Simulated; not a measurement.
Nudged elastic band run: C₂H₇B

The input (input.yaml):

```yaml
crystal:
  periodic: [false, false, false]
  atoms:
    - { symbol: B, position_ang: [-0.424278, 0.122737, -0.358259] }
    - { symbol: C, position_ang: [0.69478, 1.196129, -0.146182] }
    - { symbol: C, position_ang: [-0.443404, -1.267696, 0.360135] }
    - { symbol: H, position_ang: [0.49396, -1.548872, 0.852149] }
    - { symbol: H, position_ang: [-1.323366, 0.380946, -1.120679] }
    - { symbol: H, position_ang: [0.31075, 2.22253, -0.117608] }
    - { symbol: H, position_ang: [1.345277, 1.02354, 0.71802] }
    - { symbol: H, position_ang: [1.335001, 1.154802, -1.044208] }
    - { symbol: H, position_ang: [-1.213396, -1.199174, 1.147684] }
    - { symbol: H, position_ang: [-0.775323, -2.084942, -0.291052] }
basis:
  gaussian: { orbitals: "6-31G*" }
hamiltonian:
  xc: pbe0
  dispersion: d4
neb:
  order_check: false
  images: 7
  f_tol: 0.05
  max_iterations: 60
  final_atoms:
    - { symbol: B, position_ang: [-1.15077328, -0.70910201, -0.81214247] }
    - { symbol: C, position_ang: [1.24675868, 1.14662442, 0.11326858] }
    - { symbol: C, position_ang: [-1.29651692, -1.42879332, 0.36082404] }
    - { symbol: H, position_ang: [1.35441804, 0.12394187, -0.26026452] }
    - { symbol: H, position_ang: [-1.06370662, -0.12016894, -1.82962412] }
    - { symbol: H, position_ang: [0.18945391, 1.38895489, 0.25636594] }
    - { symbol: H, position_ang: [1.763604, 1.23043282, 1.07235863] }
    - { symbol: H, position_ang: [1.68531694, 1.84356122, -0.60470237] }
    - { symbol: H, position_ang: [-0.68275958, -1.2627233, 1.2429969] }
    - { symbol: H, position_ang: [-2.04579415, -2.21272766, 0.46091938] }
  initial_path:
    images:
      - { positions_ang: [[-0.424278, 0.122737, -0.358259], [0.69478, 1.196129, -0.146182], [-0.443404, -1.267696, 0.360135], [0.49396, -1.548872, 0.852149], [-1.323366, 0.380946, -1.120679], [0.31075, 2.22253, -0.117608], [1.345277, 1.02354, 0.71802], [1.335001, 1.154802, -1.044208], [-1.213396, -1.199174, 1.147684], [-0.775323, -2.084942, -0.291052]] }
      - { positions_ang: [[-0.50888814, 0.09034984, -0.38831868], [0.69959314, 1.14529568, -0.10487642], [-0.49664447, -1.25116358, 0.3547731], [0.46397157, -1.25322609, 0.60866131], [-1.31000339, 0.33940513, -1.21509286], [0.3285374, 2.17293267, -0.11196571], [1.26409357, 0.98565292, 0.80217024], [1.3946342, 1.08564345, -0.94294743], [-0.95700477, -1.22124712, 1.18848145], [-0.87828811, -2.0936429, -0.19088499]] }
      - { positions_ang: [[-0.59349828, 0.05796268, -0.41837836], [0.70440628, 1.09446235, -0.06357084], [-0.54988494, -1.23463115, 0.34941119], [0.43398314, -0.95758018, 0.36517362], [-1.29664079, 0.29786425, -1.30950671], [0.34632479, 2.12333535, -0.10632343], [1.18291015, 0.94776583, 0.88632047], [1.45426739, 1.01648491, -0.84168685], [-0.70061353, -1.24332024, 1.22927889], [-0.98125323, -2.1023438, -0.09071798]] }
      - { positions_ang: [[-0.67810842, 0.02557552, -0.44843803], [0.70921942, 1.04362903, -0.02226526], [-0.60312541, -1.21809873, 0.34404929], [0.40399472, -0.66193427, 0.12168593], [-1.28327818, 0.25632338, -1.40392057], [0.36411219, 2.07373802, -0.10068114], [1.10172672, 0.90987875, 0.97047071], [1.51390059, 0.94732636, -0.74042628], [-0.4442223, -1.26539337, 1.27007634], [-1.08421834, -2.1110447, 0.00944903]] }
      - { positions_ang: [[-0.76271856, -0.00681164, -0.47849771], [0.71403257, 0.99279571, 0.01904031], [-0.65636588, -1.2015663, 0.33868738], [0.37400629, -0.36628836, -0.12180176], [-1.26991557, 0.21478251, -1.49833442], [0.38189958, 2.02414069, -0.09503885], [1.0205433, 0.87199166, 1.05462094], [1.57353378, 0.87816782, -0.6391657], [-0.18783106, -1.28746649, 1.31087378], [-1.18718345, -2.1197456, 0.10961604]] }
      - { positions_ang: [[-0.85973224, -0.18238423, -0.5619089], [0.84721409, 1.03125288, 0.04259738], [-0.81640364, -1.25837306, 0.34422154], [0.61910923, -0.2437308, -0.15641745], [-1.21836334, 0.13104464, -1.58115685], [0.33378816, 1.86534424, -0.00718765], [1.20630847, 0.96160195, 1.05905536], [1.60147957, 1.11951617, -0.63054987], [-0.31156319, -1.28128069, 1.29390456], [-1.40183613, -2.14299111, 0.19744187]] }
      - { positions_ang: [[-0.95674592, -0.35795682, -0.64532009], [0.98039562, 1.06971006, 0.06615445], [-0.9764414, -1.31517981, 0.34975571], [0.86421216, -0.12117324, -0.19103314], [-1.1668111, 0.04730678, -1.66397927], [0.28567674, 1.70654779, 0.08066355], [1.39207365, 1.05121224, 1.06348979], [1.62942536, 1.36086452, -0.62193404], [-0.43529532, -1.27509489, 1.27693534], [-1.6164888, -2.16623663, 0.28526771]] }
      - { positions_ang: [[-1.0537596, -0.53352942, -0.72873128], [1.11357715, 1.10816724, 0.08971151], [-1.13647916, -1.37198657, 0.35528987], [1.1093151, 0.00138432, -0.22564883], [-1.11525886, -0.03643108, -1.74680169], [0.23756533, 1.54775134, 0.16851474], [1.57783883, 1.14082253, 1.06792421], [1.65737115, 1.60221287, -0.6133182], [-0.55902745, -1.2689091, 1.25996612], [-1.83114148, -2.18948214, 0.37309354]] }
      - { positions_ang: [[-1.15077328, -0.70910201, -0.81214247], [1.24675868, 1.14662442, 0.11326858], [-1.29651692, -1.42879332, 0.36082404], [1.35441804, 0.12394187, -0.26026452], [-1.06370662, -0.12016894, -1.82962412], [0.18945391, 1.38895489, 0.25636594], [1.763604, 1.23043282, 1.07235863], [1.68531694, 1.84356122, -0.60470237], [-0.68275958, -1.2627233, 1.2429969], [-2.04579415, -2.21272766, 0.46091938]] }
```

Run as:

```bash
$ dft run input.yaml --threads 1 --pin off --max-ram 2048MiB --backend cpu --events-out ev --progress --plain --runs-dir out
```

Output, in part (warnings, iteration lines, the closing report on the highest movable image, with atoms numbered from 0):

```
NEB end point (image 0): max|allowed force component| = 4.241e-3 eV/Å (the criterion of neb.relax_end_points is 1.000e-2)
NEB end point (image 8): max|allowed force component| = 5.854e-3 eV/Å (the criterion of neb.relax_end_points is 1.000e-2)
NEB iter   1: max|band force component| = 1.262e1 eV/Å  barrier→ = 3.6853 eV  barrier← = 1.3821 eV  Δτ_max = 0.1988 Å  (200 SCF iters)
NEB iter   2: max|band force component| = 1.966e0 eV/Å  barrier→ = 2.8435 eV  barrier← = 0.5403 eV  Δτ_max = 0.1989 Å  (184 SCF iters)
NEB iter   3: max|band force component| = 1.044e0 eV/Å  barrier→ = 2.7834 eV  barrier← = 0.4803 eV  Δτ_max = 0.1977 Å  (178 SCF iters)
NEB iter   4: max|band force component| = 1.308e0 eV/Å  barrier→ = 2.6682 eV  barrier← = 0.3650 eV  Δτ_max = 0.1012 Å  (174 SCF iters)
NEB iter   5: max|band force component| = 6.379e-1 eV/Å  barrier→ = 2.6546 eV  barrier← = 0.3514 eV  Δτ_max = 0.1979 Å  (162 SCF iters)
NEB iter   6: max|band force component| = 6.868e-1 eV/Å  barrier→ = 2.7630 eV  barrier← = 0.4598 eV  Δτ_max = 0.1022 Å  (176 SCF iters)
NEB iter   7: max|band force component| = 2.057e0 eV/Å  barrier→ = 2.7243 eV  barrier← = 0.4212 eV  Δτ_max = 0.0500 Å  (167 SCF iters)
NEB iter   8: max|band force component| = 3.636e-1 eV/Å  barrier→ = 2.7324 eV  barrier← = 0.4293 eV  CI = image 5  Δτ_max = 0.1004 Å  (159 SCF iters)
NEB iter   9: max|band force component| = 4.778e-1 eV/Å  barrier→ = 2.8224 eV  barrier← = 0.5192 eV  CI = image 5  Δτ_max = 0.0500 Å  (171 SCF iters)
NEB iter  10: max|band force component| = 4.209e-1 eV/Å  barrier→ = 2.8216 eV  barrier← = 0.5185 eV  CI = image 5  Δτ_max = 0.0500 Å  (160 SCF iters)
NEB iter  11: max|band force component| = 4.105e-1 eV/Å  barrier→ = 2.8313 eV  barrier← = 0.5282 eV  CI = image 5  Δτ_max = 0.1003 Å  (160 SCF iters)
NEB iter  12: max|band force component| = 4.899e-1 eV/Å  barrier→ = 2.8278 eV  barrier← = 0.5247 eV  CI = image 5  Δτ_max = 0.0502 Å  (165 SCF iters)
NEB iter  13: max|band force component| = 3.016e-1 eV/Å  barrier→ = 2.8222 eV  barrier← = 0.5190 eV  CI = image 5  Δτ_max = 0.0501 Å  (161 SCF iters)
NEB iter  14: max|band force component| = 1.775e-1 eV/Å  barrier→ = 2.8206 eV  barrier← = 0.5175 eV  CI = image 5  Δτ_max = 0.0503 Å  (157 SCF iters)
NEB iter  15: max|band force component| = 7.624e-2 eV/Å  barrier→ = 2.8202 eV  barrier← = 0.5170 eV  CI = image 5  Δτ_max = 0.1006 Å  (157 SCF iters)
NEB iter  16: max|band force component| = 4.886e-1 eV/Å  barrier→ = 2.8193 eV  barrier← = 0.5161 eV  CI = image 5  Δτ_max = 0.0502 Å  (161 SCF iters)
NEB iter  17: max|band force component| = 2.451e-1 eV/Å  barrier→ = 2.8191 eV  barrier← = 0.5159 eV  CI = image 5  Δτ_max = 0.1009 Å  (159 SCF iters)
NEB iter  18: max|band force component| = 5.490e-1 eV/Å  barrier→ = 2.8190 eV  barrier← = 0.5158 eV  CI = image 5  Δτ_max = 0.0501 Å  (162 SCF iters)
NEB iter  19: max|band force component| = 2.704e-1 eV/Å  barrier→ = 2.8189 eV  barrier← = 0.5157 eV  CI = image 5  Δτ_max = 0.1006 Å  (149 SCF iters)
NEB iter  20: max|band force component| = 5.689e-1 eV/Å  barrier→ = 2.8189 eV  barrier← = 0.5157 eV  CI = image 5  Δτ_max = 0.0499 Å  (156 SCF iters)
NEB iter  21: max|band force component| = 2.446e-1 eV/Å  barrier→ = 2.8189 eV  barrier← = 0.5157 eV  CI = image 5  Δτ_max = 0.0996 Å  (140 SCF iters)
NEB iter  22: max|band force component| = 3.325e-1 eV/Å  barrier→ = 2.8188 eV  barrier← = 0.5157 eV  CI = image 5  Δτ_max = 0.0500 Å  (137 SCF iters)
NEB iter  23: max|band force component| = 1.225e-1 eV/Å  barrier→ = 2.8188 eV  barrier← = 0.5157 eV  CI = image 5  Δτ_max = 0.0611 Å  (129 SCF iters)
NEB iter  24: max|band force component| = 3.416e-2 eV/Å  barrier→ = 2.8188 eV  barrier← = 0.5157 eV  CI = image 5  Δτ_max = 0.0000 Å  (291 SCF iters)
Total energy: -2857.91160814 eV, -105.0263144371 hartree
Atom 0 at    -0.551990    -0.118957    -0.490022 Å, force    -0.000101    -0.000358     0.000287 eV/Å
Atom 1 at     0.741751     0.981955     0.005456 Å, force    -0.000004     0.000593    -0.000143 eV/Å
Atom 2 at    -0.829654    -1.203026     0.417306 Å, force    -0.000045    -0.000096     0.000408 eV/Å
Atom 3 at     0.670670    -0.374193    -0.231020 Å, force     0.000096    -0.000070    -0.000234 eV/Å
Atom 4 at    -0.940874     0.140064    -1.587203 Å, force     0.000106    -0.000034    -0.000124 eV/Å
Atom 5 at     0.061940     1.834461     0.106060 Å, force    -0.000000    -0.000094    -0.000021 eV/Å
Atom 6 at     1.231012     0.837731     0.973901 Å, force     0.000026    -0.000064     0.000121 eV/Å
Atom 7 at     1.478898     1.235834    -0.759622 Å, force    -0.000001    -0.000008     0.000007 eV/Å
Atom 8 at    -0.290224    -1.358539     1.352264 Å, force     0.000032    -0.000134    -0.000079 eV/Å
Atom 9 at    -1.571529    -1.975329     0.212879 Å, force    -0.000108     0.000265    -0.000221 eV/Å
Dipole moment:     0.338742     0.188413     0.132855 e Å
```

The run converged. Neighbouring images differ by up to 2.0 eV, so the band resolves the path poorly. A vibrational analysis at the climbing image gives one clearly imaginary mode, 950i cm⁻¹: a first-order saddle point. The orbitals stay closed-shell, which can raise the energy where a bond breaks towards radicals; this wasn't checked here.

Final band (atoms are numbered from 1 in the order of the input):

| image | path coordinate (Å) | energy (kJ/mol) | B1–C2 (Å) | C3–H4 (Å) | C2–H4 (Å) |
| --- | --- | --- | --- | --- | --- |
| 0 | 0.00 | 0.0 | 1.57 | 1.10 | 2.93 |
| 1 | 0.88 | 1.1 | 1.57 | 1.10 | 2.97 |
| 2 | 1.76 | 1.4 | 1.57 | 1.10 | 3.10 |
| 3 | 2.63 | 1.2 | 1.57 | 1.10 | 3.05 |
| 4 | 3.51 | 77.6 | 1.58 | 1.20 | 2.18 |
| 5 | 4.39 | 272.0 | 1.77 | 1.83 | 1.38 |
| 6 | 5.10 | 237.8 | 2.29 | 2.25 | 1.12 |
| 7 | 5.81 | 224.7 | 2.84 | 2.68 | 1.10 |
| 8 | 6.52 | 222.2 | 3.17 | 3.13 | 1.09 |

Run time: 8.2 min on 1 thread of Intel(R) Xeon(R) Processor @ 2.70GHz, with other jobs on the host, peak memory 0.13 GiB.
